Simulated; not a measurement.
**B–Al–NH⁺, quartet: the ladder up to UCCSDT(Q)**

Geometry: that of the B–Al–NH, triplet, kept fixed.

```csv
atom,x (Å),y (Å),z (Å)
B,0.0000,-0.0920,2.1009
Al,0.0000,0.1072,0.0665
N,0.0000,-0.1638,-1.5759
H,0.0000,0.3921,-2.4158
```

Basis cc-pVDZ. Only valence electrons are correlated (noble-gas cores frozen), which leaves 11 electrons in 44 orbitals. R marks a restricted (for open shells ROHF) determinant, U an unrestricted one.

Full CI isn't at hand for all of this; UCCSDT(Q) serves as the reference, and is uncertain by the last step of the cluster series or more. The frozen core follows each run's orbitals, which can shift R against U totals by a few meV.

For open shells CISD is restricted-active-space CI with the open shells as a complete middle space.

```
UHF ⟨S²⟩                          : 3.769
T1 diagnostic (RCCSD)             : 0.0309
largest doubles amplitude (RCCSD) : 0.046
T1 diagnostic (UCCSD)             : 0.0247
```

```csv
level,E − E(RHF) (eV)
UHF,-0.1587
RMP2,-5.5025
UMP2,-5.5084
RCCSD,-6.4291
UCCSD,-6.4340
RCCSD(T),-6.6075
UCCSD(T),-6.6084
```

Q: Estimate how far UCCSDT(Q) in cc-pVDZ lies from RCCSD(T). The table doesn't fix it; the size of (T) and the diagnostics are the guide.

A: UCCSDT(Q) in cc-pVDZ lies 6.0 kJ/mol below RCCSD(T), which is 35 % of the (T) step (-17.2 kJ/mol). T1 is raised, and the rest is a large part of (T). The miss exceeds 1 kcal/mol.

The other levels:

```
    level  E − E(UCCSDT(Q)) (kJ/mol)  share of correlation (%)  wall time
     CISD                       70.3                     89.07        7 s
  BCCD(T)                        5.9                     99.08       13 s
   RCCSDT                        1.8                     99.72          –
   UCCSDT                        1.7                     99.74          –
RCCSDT(Q)                        0.2                     99.97       65 s
```

The correlation energy at UCCSDT(Q), counted from RHF, is -6.670 eV. That run took 60 s on 1 thread of Arm Neoverse V2, shared host.

Times hold each run's SCF and search for its determinant on a shared host, so for small cases they say little of a method's own cost; they ran on 1 thread of Arm Neoverse V2.
